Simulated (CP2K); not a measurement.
**A workflow on [AlH4]− (SMILES [H][Al-]([H])([H])[H])**

Aim: a geometry optimisation (IPEA1-xTB), then the harmonic vibrations of [AlH4]−. 

The results are computed with CP2K 2026.2.

2 further runs of the same task are left out: 2 set aside as unsound or not needed.

**1. The molecule**

[AlH4]− has 5 atoms, charge -1, and is taken as a singlet. As SMILES, `[H][Al-]([H])([H])[H]`. All atoms were displaced at random from a relaxed shape. The run starts from this shape.

Bond lengths: Al1–H2 1.652 Å, Al1–H3 1.656 Å, Al1–H4 1.588 Å, Al1–H5 1.589 Å. Angles: H2–Al1–H3 106.9°, H2–Al1–H4 107.9°, H2–Al1–H5 109.9°, H3–Al1–H4 109.3°, H3–Al1–H5 108.6°, H4–Al1–H5 114.0°.

**2. A structure relaxation at IPEA1-xTB (run 1)**

The input, molecule.xyz:

```xyz
5

Al    -0.041620    -0.003624    -0.025110
H     -0.024314    -0.002947     1.627061
H      1.537498    -0.005138    -0.522456
H     -0.742502     1.337653    -0.505121
H     -0.743552    -1.325996    -0.558717
```

The input, run.inp:

```
&GLOBAL
    PROJECT run
    RUN_TYPE GEO_OPT
    PRINT_LEVEL LOW
&END GLOBAL

# ionic moves
&MOTION
    &GEO_OPT
        OPTIMIZER BFGS
        MAX_ITER 100
        MAX_FORCE 1.0E-04
        RMS_FORCE 6.7E-05
    &END GEO_OPT
    &PRINT
        &TRAJECTORY
            &EACH
                GEO_OPT 1
            &END EACH
        &END TRAJECTORY
        &FORCES ON
            &EACH
                GEO_OPT 1
            &END EACH
        &END FORCES
        &RESTART OFF
        &END RESTART
        &RESTART_HISTORY OFF
        &END RESTART_HISTORY
    &END PRINT
&END MOTION

&FORCE_EVAL
    METHOD Quickstep
    &DFT
        CHARGE -1
        &QS
            METHOD XTB
            EPS_DEFAULT 1.0E-10
            &XTB
                GFN_TYPE TBLITE
                &TBLITE
                    METHOD IPEA1
                &END TBLITE
                CHECK_ATOMIC_CHARGES F
            &END XTB
        &END QS
        &POISSON
            PERIODIC NONE
            POISSON_SOLVER ANALYTIC
        &END POISSON
        &SCF
            SCF_GUESS ATOMIC
            EPS_SCF 1.0E-07
            MAX_SCF 150
            ADDED_MOS 2
            &DIAGONALIZATION
                ALGORITHM STANDARD
            &END DIAGONALIZATION
            &MIXING
                METHOD DIRECT_P_MIXING
                ALPHA 0.4
            &END MIXING
            &SMEAR ON
                METHOD FERMI_DIRAC
                ELECTRONIC_TEMPERATURE [K] 300
            &END SMEAR
        &END SCF
        &PRINT
            &MOMENTS
                PERIODIC F
                REFERENCE COM
                MAX_MOMENT 1
            &END MOMENTS
            &MULLIKEN OFF
            &END MULLIKEN
            &HIRSHFELD OFF
            &END HIRSHFELD
        &END PRINT
    &END DFT
    &SUBSYS
        &CELL
            ABC 14.3 14.7 14.2
            PERIODIC NONE
        &END CELL
        &TOPOLOGY
            COORD_FILE_NAME molecule.xyz
            COORD_FILE_FORMAT XYZ
            &CENTER_COORDINATES
            &END CENTER_COORDINATES
        &END TOPOLOGY
    &END SUBSYS
&END FORCE_EVAL
```

Command:

```
$ OMP_NUM_THREADS=1 cp2k.psmp run.inp > run.out
```

Output, shortened:

```text
CP2K| version string:                                       CP2K version 2026.2
[...]
 GLOBAL| Method name                                                        CP2K
[...]
 GLOBAL| Run type                                                        GEO_OPT
[...]
                             - Atoms:                                          5
[...]
                             - Spherical basis functions:                     17
[...]
 Number of electrons:                                                          8
[...]
  *** SCF run converged in     8 steps ***
[...]
 ENERGY| Total FORCE_EVAL ( QS ) energy [hartree]             -3.769760423344679
[...]
 OPT| Step number                                                              0
[...]
 OPT| Total energy [hartree]                                       -3.7697604233
[...]
 OPT| Step number                                                              5
[...]
 OPT| Total energy [hartree]                                       -3.7746324121
[...]
 OPT| Step number                                                              6
[...]
 OPT| Total energy [hartree]                                       -3.7746325438
[...]
 ***                    GEOMETRY OPTIMIZATION COMPLETED                      ***
[...]
  *** SCF run converged in     1 steps ***
[...]
  Fermi energy:                                                -0.03839850490726
[...]
 TB_DIPOLE| Moment [Debye]          0.00096364       0.00061504       0.00094702
 TB_DIPOLE| Derivative [a.u.]       0.00000000       0.00000000       0.00000000
 ENERGY| Total FORCE_EVAL ( QS ) energy [hartree]             -3.774632543769850
[...]
```

It took 1.1 s on 1 thread of Intel Xeon 6975P-C (Granite Rapids), shared host; peak memory 0.19 GiB.

Steps, from the record of the run:

```
step  energy from the first frame kept (eV)  largest force (eV/Å)
   1                                 0.0000                0.2663
   2                                -0.0074                0.0663
   3                                -0.0079                0.0197
   4                                -0.0081                0.0103
   5                                -0.0081                0.0045
   6                                -0.0081                0.0015
   7                                -0.0081                0.0015
```

After the run. Bond lengths: Al1–H2 1.555 Å, Al1–H3 1.555 Å, Al1–H4 1.555 Å, Al1–H5 1.555 Å. Angles: H2–Al1–H3 109.5°, H2–Al1–H4 109.5°, H2–Al1–H5 109.5°, H3–Al1–H4 109.5°, H3–Al1–H5 109.5°, H4–Al1–H5 109.5°.

**3. The harmonic vibrations at IPEA1-xTB (run 2)**

The input, molecule.xyz:

```xyz
5

Al     6.750266     7.344252     6.569095
H      6.731716     7.326549     8.123579
H      8.221901     7.345845     6.067733
H      6.026621     8.621298     6.056539
H      6.020140     6.082861     6.027850
```

The input, gas.inp:

```
&GLOBAL
    PROJECT gas
    RUN_TYPE VIBRATIONAL_ANALYSIS
    PRINT_LEVEL LOW
&END
&FORCE_EVAL
    METHOD QS
    &DFT
        CHARGE -1
        ! Quickstep
        &QS
            METHOD XTB
            EPS_DEFAULT 1.0E-10
            &XTB
                GFN_TYPE TBLITE
                &TBLITE
                    METHOD IPEA1
                &END
                CHECK_ATOMIC_CHARGES F
            &END
        &END
        &POISSON
            PERIODIC NONE
            POISSON_SOLVER ANALYTIC
        &END
        &SCF
            SCF_GUESS ATOMIC
            EPS_SCF 1.0E-08
            MAX_SCF 150
            ADDED_MOS 2
            &DIAGONALIZATION
                ALGORITHM STANDARD
            &END
            &MIXING
                METHOD DIRECT_P_MIXING
                ALPHA 0.4
            &END
            &SMEAR ON
                METHOD FERMI_DIRAC
                ELECTRONIC_TEMPERATURE [K] 300
            &END
        &END
        ! extra output
        &PRINT
            &MOMENTS
                PERIODIC F
                REFERENCE COM
                MAX_MOMENT 1
            &END
            &MULLIKEN OFF
            &END
            &HIRSHFELD OFF
            &END
        &END
    &END
    &SUBSYS
        ! vacuum box
        &CELL
            ABC 14.2 14.5 14.1
            PERIODIC NONE
        &END
        &TOPOLOGY
            COORD_FILE_NAME molecule.xyz
            COORD_FILE_FORMAT XYZ
            &CENTER_COORDINATES
            &END
        &END
    &END
&END
&VIBRATIONAL_ANALYSIS
    DX 0.01
    INTENSITIES T
    NPROC_REP 1
    ! extra output
    &PRINT
        &PROGRAM_RUN_INFO ON
        &END
    &END
&END
```

Command:

```
$ OMP_NUM_THREADS=1 cp2k.psmp -i gas.inp -o gas.out
```

Output, shortened:

```text
CP2K| version string:                                       CP2K version 2026.2
[...]
 GLOBAL| Method name                                                        CP2K
[...]
 GLOBAL| Run type                                           VIBRATIONAL_ANALYSIS
[...]
                             - Atoms:                                          5
[...]
                             - Spherical basis functions:                     17
[...]
  Dipole moment [Debye]
    X=   -0.00124191 Y=   -0.00214625 Z=   -0.01792560     Total=     0.01809630
 VIB|
[...]
 VIB|Frequency (cm^-1)  7.9191085523E+02    7.9196257539E+02    7.9207330007E+02
 VIB|IR int (KM/Mole)   3.0692627000E+02    3.0696072583E+02    3.0698284270E+02
[...]
 VIB|Frequency (cm^-1)  8.8740340716E+02    8.8752774167E+02    1.8408194606E+03
 VIB|IR int (KM/Mole)   2.9646763232E-04    9.1011412417E-05    1.8976527712E+02
[...]
 VIB|Frequency (cm^-1)  1.8409212404E+03    1.8410614119E+03    1.9400534895E+03
 VIB|IR int (KM/Mole)   1.8976182948E+02    1.8980872498E+02    1.5435199114E-04
[...]
```

Run time: 1.4 s. Hardware: 1 thread of Intel Xeon 6975P-C (Granite Rapids), shared host; peak memory 0.2 GiB.

**4. Summary of results**

| quantity | value |
| --- | --- |
| run 1, IPEA1-xTB: total energy at the end | -3.77463 Eh |
| run 2, IPEA1-xTB: lowest harmonic wavenumber | 792 cm⁻¹ |
| run 2, IPEA1-xTB: highest harmonic wavenumber | 1940 cm⁻¹ |
| run 2, IPEA1-xTB: zero-point energy | 69.5 kJ/mol |

**Reading.** The optimisation (run 1, IPEA1-xTB) took 6 steps and changed the energy by -0.133 eV. All 9 modes (run 2, IPEA1-xTB) are real, so the shape is a minimum at this level.
